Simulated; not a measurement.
# Energy of Al (space group No. 69) less that of fcc Al, by level of theory

The phase in space group No. 69 is hypothetical: a generated crystal that started from the black-phosphorus type and relaxed to this higher symmetry, run in a cell of four atoms (twice the primitive cell). No measured value is used here.

```
level (code)         value (meV/atom)
-------------------  ----------------
PBE                      130
PBEsol                   142
PBE-D3(BJ)                 ?
```

Q: Complete the blanks.

A: 
- PBE-D3(BJ), value (meV/atom): 157

Each level is taken at its own relaxed cell. The program's density-functional and Hartree–Fock values are scalar-relativistic unless marked +SOC, with PAW data made under PBE.
